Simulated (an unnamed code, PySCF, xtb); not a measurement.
Complex: H2S (SMILES S) (first 3 atoms) with H2S (SMILES S); geometry from B3LYP-D3(BJ)/def2-TZVP, rigid monomers moved along the line of their centres of mass till S1···H5 is 4.88 Å.
(charge 0, multiplicity 1):
```xyz
6

S     -0.53155    -0.17018    -0.04666
H      0.13574     0.98160    -0.22418
H      0.51172    -0.91038    -0.45543
S      1.90831    -0.60694     5.65772
H      1.25450    -0.51522     4.48310
H      0.82777    -1.08477     6.29488
```

| level | interaction energy (kcal/mol) | minus MP2/CBS(aug-cc-pV(T+d)Z, aug-cc-pV(Q+d)Z) + ΔCCSD(T)/aug-cc-pV(T+d)Z | cost |
|---|---|---|---|
| GFN-FF | -0.15 | 0.14 | - |
| HF/aug-cc-pV(Q+d)Z | -0.22 | 0.08 | - |
| PBE-D3(BJ)/def2-TZVPPD | -0.34 | -0.04 | ×1 |
| PBE-D4/def2-TZVPPD | -0.33 | -0.04 | ×1 |
| r2SCAN-D4/def2-TZVPPD | -0.30 | 0.00 | ×1 |
| B3LYP/LANL2DZ (no counterpoise) | -0.30 | 0.00 | - |
| B3LYP-D4/def2-TZVPPD | -0.27 | 0.03 | ×1 |
| wB97X-V/def2-TZVPPD | -0.29 | 0.00 | ×3 |
| MP2/6-31G* | -0.31 | -0.01 | - |
| MP2/aug-cc-pV(D+d)Z | -0.32 | -0.02 | - |
| MP2/aug-cc-pV(T+d)Z | -0.32 | -0.02 | - |
| MP2/CBS(aug-cc-pV(T+d)Z, aug-cc-pV(Q+d)Z) | -0.32 | -0.02 | - |
| SCS-MP2/aug-cc-pV(D+d)Z | -0.29 | 0.01 | - |
| MP2/CBS(aug-cc-pV(T+d)Z, aug-cc-pV(Q+d)Z) + ΔCCSD(T)/aug-cc-pV(T+d)Z | -0.30 | 0.00 | ×30 |

 The comparison column counts from a level with limits of its own.

The rows run from -0.34 (PBE-D3(BJ)/def2-TZVPPD) to -0.15 kcal/mol (GFN-FF).

Interaction energies are E(AB) − E(A) − E(B) at the monomers' geometry in the complex; basis-set methods are counterpoise corrected. Rows marked so take none.

Correlated levels freeze the cores. CBS: X⁻³ extrapolation of the correlation energy, Hartree–Fock from the larger set. Rows in 6-31G*, LANL2DZ carry no dispersion term and start afresh at each structure (6-31G* with six Cartesian d functions). MP2/6-31G* freezes PySCF's default core. LANL2DZ brings its own core potentials from Na on.

The values were computed with the unnamed code (Gaussian orbitals); PySCF for 6-31G* rows, LANL2DZ rows, the dispersion terms; xtb for the GFN methods. Values without a source in brackets are computed.

Costs are rough ratios of core time to PBE/def2-TZVPPD (about 4 s over the structures, on one shared machine); a dash marks a level with no comparable run of its own.

The unnamed code is a program for electronic structure.
